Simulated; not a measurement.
Geometry optimisation, RKS LDA/6-31G*.

input.yaml

```yaml
crystal:
  periodic: [false, false, false]
  atoms:
    - { symbol: O, position_ang: [-0.04, -0.0307, 1.7856] }
    - { symbol: C, position_ang: [-0.0387, -0.0022, 0.5961] }
    - { symbol: C, position_ang: [-0.0131, -0.0115, -0.6177] }
    - { symbol: O, position_ang: [0.1473, -0.0159, -1.7842] }
basis:
  gaussian: { orbitals: "6-31G*" }
hamiltonian:
  xc: lda
relax:
  f_tol: 0.02
  max_steps: 40
output:
  orbitals: {}
```

Command:

```bash
$ dft run input.yaml --threads 1 --pin off --max-ram 2048MiB --backend cpu --events-out ev --progress --plain --runs-dir out
```

Where does it end, and by what steps?

The run converged. After 15 steps the energy has fallen by 1.596 eV; C2 moved furthest, 0.83 Å. Parted: C2–C3.

| step | energy less start (eV) | largest force component (eV/Å) | accepted |
| --- | --- | --- | --- |
| 0 | 0.0000 | 6.179 | yes |
| 1 | -0.3038 | 0.909 | yes |
| 2 | -0.3135 | 0.315 | yes |
| 3 | -0.3543 | 0.508 | yes |
| 4 | -0.4437 | 0.849 | yes |
| 5 | -0.7932 | 2.312 | yes |
| 6 | -0.4962 | 6.117 | no |
| 7 | -1.0465 | 0.816 | yes |
| 8 | -1.1385 | 1.225 | yes |
| 9 | -1.1521 | 1.286 | yes |
| 10 | -1.3730 | 1.237 | yes |
| 11 | -1.5537 | 0.591 | yes |
| 12 | -1.4712 | 1.549 | no |
| 13 | -1.5859 | 0.381 | yes |
| 14 | -1.5943 | 0.176 | yes |
| 15 | -1.5962 | 0.010 | yes |

```xyz
4
Properties=species:S:1:pos:R:3
O -0.187 -0.087 2.093
C 0.405 0.335 1.211
C -0.365 -0.384 -1.222
O 0.202 0.075 -2.102
```

Whether the end is a true minimum wasn't checked by a vibrational analysis.

Time of the run: 41 s on 1 CPU thread of a shared host.
